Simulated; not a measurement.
# Nudged elastic band run: C3H4O2

Input:

```yaml
crystal:
  periodic: [false, false, false]
  atoms:
    - { symbol: O, position_ang: [-0.742092, 1.59732, 0.175043] }
    - { symbol: C, position_ang: [0.468477, 1.145562, 0.182039] }
    - { symbol: C, position_ang: [0.774158, -0.242363, 0.009139] }
    - { symbol: C, position_ang: [-0.266898, -1.138149, -0.173027] }
    - { symbol: O, position_ang: [-1.55925, -0.759355, -0.194781] }
    - { symbol: H, position_ang: [1.294103, 1.86552, 0.327714] }
    - { symbol: H, position_ang: [1.80695, -0.589529, 0.020359] }
    - { symbol: H, position_ang: [-0.122296, -2.213119, -0.312168] }
    - { symbol: H, position_ang: [-1.564653, 0.287812, -0.051419] }
basis:
  gaussian: { orbitals: "6-31G" }
hamiltonian:
  xc: pbe
  dispersion: d4
neb:
  order_check: false
  images: 7
  f_tol: 0.2
  max_iterations: 60
  initial_path: idpp
  final_atoms:
    - { symbol: O, position_ang: [1.42966252, 2.06742306, 0.36408061] }
    - { symbol: C, position_ang: [0.51805351, 1.21956154, 0.19505654] }
    - { symbol: C, position_ang: [0.73113224, -0.20203072, 0.01236085] }
    - { symbol: C, position_ang: [-0.26449391, -1.11920301, -0.17041227] }
    - { symbol: O, position_ang: [-1.6224044, -0.8973355, -0.21761164] }
    - { symbol: H, position_ang: [-0.55259445, 1.56775624, 0.18081214] }
    - { symbol: H, position_ang: [1.76375225, -0.55841892, 0.022732] }
    - { symbol: H, position_ang: [-0.06427948, -2.18382143, -0.30498059] }
    - { symbol: H, position_ang: [-1.85032928, 0.05976774, -0.09913864] }
```

Command:

```bash
$ dft run input.yaml --threads 1 --pin off --max-ram 2048MiB --backend cpu --events-out ev --progress --plain --runs-dir out
```

Output, in part (warnings, iteration lines, the closing report on the highest movable image, with atoms numbered from 0):

```
NEB end point (image 0): max|allowed force component| = 1.095e-2 eV/Å (the criterion of neb.relax_end_points is 4.000e-2)
NEB end point (image 8): max|allowed force component| = 9.456e-3 eV/Å (the criterion of neb.relax_end_points is 4.000e-2)
NEB iter   1: max|band force component| = 2.150e0 eV/Å  barrier→ = 1.3410 eV  barrier← = 0.7522 eV  Δτ_max = 0.2000 Å  (240 SCF iters)
NEB iter   2: max|band force component| = 1.983e0 eV/Å  barrier→ = 1.2796 eV  barrier← = 0.6907 eV  Δτ_max = 0.1352 Å  (226 SCF iters)
NEB iter   3: max|band force component| = 8.688e-1 eV/Å  barrier→ = 1.1506 eV  barrier← = 0.5617 eV  Δτ_max = 0.0645 Å  (210 SCF iters)
NEB iter   4: max|band force component| = 4.805e-1 eV/Å  barrier→ = 1.1262 eV  barrier← = 0.5374 eV  CI = image 4  Δτ_max = 0.0595 Å  (206 SCF iters)
NEB iter   5: max|band force component| = 2.461e-1 eV/Å  barrier→ = 1.1176 eV  barrier← = 0.5288 eV  CI = image 4  Δτ_max = 0.0191 Å  (208 SCF iters)
NEB iter   6: max|band force component| = 8.666e-2 eV/Å  barrier→ = 1.1167 eV  barrier← = 0.5279 eV  CI = image 4  Δτ_max = 0.0000 Å  (377 SCF iters)
Total energy: -7258.29746181 eV, -266.7375118709 hartree
Atom 0 at    -0.181593     1.624447     1.559188 Å, force    -0.001914    -0.001932     0.002304 eV/Å
Atom 1 at     0.427820     1.150654     0.576665 Å, force    -0.008322     0.019528     0.015120 eV/Å
Atom 2 at     0.619975    -0.307251     0.319051 Å, force    -0.000328    -0.026018     0.006631 eV/Å
Atom 3 at    -0.190565    -1.063526    -0.451704 Å, force    -0.020039     0.005424    -0.022653 eV/Å
Atom 4 at    -1.341086    -0.656722    -1.118963 Å, force     0.011997    -0.015350     0.004766 eV/Å
Atom 5 at     0.882477     1.843520    -0.174270 Å, force     0.013906     0.010545    -0.014915 eV/Å
Atom 6 at     1.473899    -0.788675     0.806443 Å, force     0.003421     0.002912     0.001612 eV/Å
Atom 7 at    -0.015070    -2.123013    -0.641308 Å, force     0.005744    -0.004828     0.001520 eV/Å
Atom 8 at    -1.587359     0.274265    -0.892203 Å, force    -0.004466     0.009719     0.005615 eV/Å
Dipole moment:     0.263509    -0.093575    -0.268301 e Å
```

The run converged. The threshold of 0.2 eV/Å is loose, so the images may lie well off the minimum-energy path. Another band between the same ends (7 images) ends at a top of the same energy, where a vibrational analysis finds 1 clearly imaginary mode. Limits of this set-up: no polarisation functions.

Final band (atoms are numbered from 1 in the order of the input):

```json
{"image": "0", "path coordinate (Å)": "0.00", "energy (kcal/mol)": "0.0", "dihedral O1–C2–C3–C4 (°)": "0"}
{"image": "1", "path coordinate (Å)": "0.55", "energy (kcal/mol)": "5.1", "dihedral O1–C2–C3–C4 (°)": "22"}
{"image": "2", "path coordinate (Å)": "1.10", "energy (kcal/mol)": "14.6", "dihedral O1–C2–C3–C4 (°)": "43"}
{"image": "3", "path coordinate (Å)": "1.66", "energy (kcal/mol)": "22.4", "dihedral O1–C2–C3–C4 (°)": "68"}
{"image": "4", "path coordinate (Å)": "2.21", "energy (kcal/mol)": "25.8", "dihedral O1–C2–C3–C4 (°)": "94"}
{"image": "5", "path coordinate (Å)": "2.72", "energy (kcal/mol)": "23.3", "dihedral O1–C2–C3–C4 (°)": "118"}
{"image": "6", "path coordinate (Å)": "3.24", "energy (kcal/mol)": "18.6", "dihedral O1–C2–C3–C4 (°)": "142"}
{"image": "7", "path coordinate (Å)": "3.75", "energy (kcal/mol)": "14.8", "dihedral O1–C2–C3–C4 (°)": "163"}
{"image": "8", "path coordinate (Å)": "4.27", "energy (kcal/mol)": "13.6", "dihedral O1–C2–C3–C4 (°)": "180"}
```

Run time: 110 s on 1 thread of AMD EPYC 7R43 64-Core Processor (Zen 3), with other jobs on the host, peak memory 0.12 GiB.
